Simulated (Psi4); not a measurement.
# CCl2 (dichloromethylene) at revPBE/def2-TZVPP

Aim: the vertical singlet–triplet gap of CCl2 (dichloromethylene) at revPBE/def2-TZVPP, from 2 runs. 

The results are computed with Psi4 1.11.

1 further run of the same task is left out (set aside as unsound or not needed).

## (1) The molecule

CCl2: 3 atoms, total charge 0, spin state singlet. As SMILES, `Cl[C]Cl`. Geometry: relaxed at PBE0-D4/def2-TZVP.

Bond lengths: Cl1–C2 1.708 Å, C2–Cl3 1.708 Å. Angles: Cl1–C2–Cl3 109.5°.

## (2) A single-point energy at revPBE/def2-TZVPP

Contents of ccl2.xyz:

```xyz
3
CCl2
Cl     1.236700    -0.329300     0.644300
C     -0.231600    -0.585100    -0.189800
Cl    -1.005100     0.914500    -0.454500
```

Contents of ccl2_ase.py:

```python
import numpy as np
from ase.calculators.psi4 import Psi4
from ase.io import read

atoms = read('ccl2.xyz')
calc = Psi4(atoms=atoms, method='revpbe', basis='def2-TZVPP', memory='1600MB', num_threads=1, charge=0, multiplicity=1, label='ccl2')
calc.psi4.set_options({'puream': True, 'e_convergence': 1e-09, 'd_convergence': 1e-08, 'scf_type': 'pk', 'dft_radial_points': 99, 'dft_spherical_points': 590})
atoms.calc = calc

print(f'energy: {atoms.get_potential_energy():.6f} eV')
```

Started as:

```console
$ python ccl2_ase.py
```

ccl2.dat:

```text
[...]
  Running in c1 symmetry.
[...]
  Nuclear repulsion =  118.034069031944654
[...]
  Multiplicity = 1
[...]
  Nalpha       = 20
  Nbeta        = 20
[...]
    Number of basis functions: 115
[...]
   @RKS iter   1:  -958.13671620335083    4.78497e-02   4.83307e-03 DIIS/ADIIS
[...]
   @RKS iter  11:  -958.26933423205151   -5.72982e-11   5.88696e-09 DIIS
[...]
    Orbital Energies [Eh]
    ---------------------
    Doubly Occupied:
       1A   -100.721095     2A   -100.721089     3A    -10.033131
       4A     -9.222447     5A     -9.222440     6A     -7.038349
       7A     -7.038342     8A     -7.033169     9A     -7.033163
      10A     -7.028554    11A     -7.028548    12A     -0.863574
      13A     -0.787160    14A     -0.554643    15A     -0.430995
      16A     -0.381150    17A     -0.373117    18A     -0.319971
      19A     -0.292084    20A     -0.223073
[...]
  @RKS Final Energy:  -958.26933423205151
   => Energetics <=
    Nuclear Repulsion Energy =            118.0340690319446537
    One-Electron Energy =               -1556.0182941799089349
    Two-Electron Energy =                 541.3628040406962327
    DFT Exchange-Correlation Energy =     -61.6479131247834289
    Empirical Dispersion Energy =           0.0000000000000000
    VV10 Nonlocal Energy =                  0.0000000000000000
    Total Energy =                       -958.2693342320515058
[...]
 Multipole Moments:
 ------------------------------------------------------------------------------------
     Multipole            Electronic (a.u.)      Nuclear  (a.u.)        Total (a.u.)
 ------------------------------------------------------------------------------------
 L = 1.  Multiply by 2.5417464519 to convert [e a0] to [Debye]
 Dipole X            :          0.2686879           -0.0931502            0.1755377
 Dipole Y            :          0.6786521           -0.2353424            0.4433097
 Dipole Z            :          0.2201746           -0.0763381            0.1438365
 Magnitude           :                                                    0.4980220
[...]
```

The script printed:

```text
energy: -26075.836769 eV
```

Run time: 6.9 s. Hardware: 1 thread of Intel Xeon 6975P-C (Granite Rapids), shared host; peak memory 0.67 GiB.

## (3) The triplet: energy and forces at U-revPBE/def2-TZVPP

Contents of calc.dat:

```
memory 1.6 GB

molecule {
  0 3
  Cl     1.236700    -0.329300     0.644300
  C     -0.231600    -0.585100    -0.189800
  Cl    -1.005100     0.914500    -0.454500
  symmetry c1
  no_reorient
  no_com
}

set globals {
  reference uks
  puream true
  e_convergence 1e-09
  d_convergence 1e-08
  scf_type pk
  dft_radial_points 99
  dft_spherical_points 590
  maxiter 200
}

gradient("revpbe/def2-TZVPP")
```

Started as:

```console
$ psi4 -i calc.dat -o calc.out -n 1
```

calc.out:

```text
[...]
  Running in c1 symmetry.
[...]
  Nuclear repulsion =  118.034069031944654
[...]
  Multiplicity = 3
[...]
  Nalpha       = 21
  Nbeta        = 19
[...]
    Number of basis functions: 115
[...]
   @UKS iter   1:  -958.04772062532231    1.36846e-01   5.32758e-03 ADIIS/DIIS
[...]
   @UKS iter  13:  -958.22882078978910   -5.57066e-12   2.34436e-09 DIIS
[...]
   @S^2 Observed:                2.005979318E+00
[...]
    Orbital Energies [Eh]
    ---------------------
    Alpha Occupied:
       1A   -100.717637     2A   -100.717633     3A    -10.030866
       4A     -9.217460     5A     -9.217456     6A     -7.035764
       7A     -7.035759     8A     -7.025392     9A     -7.025388
      10A     -7.025319    11A     -7.025315    12A     -0.859575
      13A     -0.783855    14A     -0.562012    15A     -0.433978
      16A     -0.390279    17A     -0.380460    18A     -0.310756
      19A     -0.289732    20A     -0.271965    21A     -0.180440
    Alpha Virtual:
      22A     -0.029657    23A      0.004639    24A      0.100679
      25A      0.154545    26A      0.175368    27A      0.199512
[...]
  @UKS Final Energy:  -958.22882078978910
   => Energetics <=
    Nuclear Repulsion Energy =            118.0340690319446537
    One-Electron Energy =               -1556.1838217091512888
    Two-Electron Energy =                 541.6052530921558628
    DFT Exchange-Correlation Energy =     -61.6843212047382963
    Empirical Dispersion Energy =           0.0000000000000000
    VV10 Nonlocal Energy =                  0.0000000000000000
    Total Energy =                       -958.2288207897890970
[...]
 Multipole Moments:
 ------------------------------------------------------------------------------------
     Multipole            Electronic (a.u.)      Nuclear  (a.u.)        Total (a.u.)
 ------------------------------------------------------------------------------------
 L = 1.  Multiply by 2.5417464519 to convert [e a0] to [Debye]
 Dipole X            :         -4.7630487            4.8142663            0.0512175
 Dipole Y            :        -12.0363937           12.1656789            0.1292852
 Dipole Z            :         -3.9034089            3.9453702            0.0419613
 Magnitude           :                                                    0.1452537
[...]
  -Total Gradient:
     Atom            X                  Y                   Z
    ------   -----------------  -----------------  -----------------
       1       -0.007340488861     0.024170812746    -0.001449498949
       2       -0.013038716583    -0.032963252399    -0.010687704478
       3        0.020380968696     0.008796897815     0.012138648798
[...]
```

Wall time 17 s (1 thread of Intel Xeon 6975P-C (Granite Rapids), shared host); peak memory 0.66 GiB.

## (4) Summary of results

At revPBE/def2-TZVPP:

| quantity | value |
| --- | --- |
| singlet: total energy | -958.26933 Eh |
| singlet: dipole moment | 1.27 D |
| singlet: HOMO energy | -6.07 eV |
| singlet: LUMO energy | -4.22 eV |
| singlet: HOMO–LUMO gap | 1.85 eV |
| triplet: total energy | -958.22882 Eh |
| triplet: dipole moment | 0.37 D |
| triplet: HOMO energy (highest over α and β) | -4.91 eV |
| triplet: ⟨S²⟩ | 2.006 |
| triplet: largest force on an atom | 1.904 eV/Å |
| vertical energy of the triplet above the singlet | 1.102 eV |

At this shape the triplet lies 1.10 eV (25 kcal/mol) above the singlet.
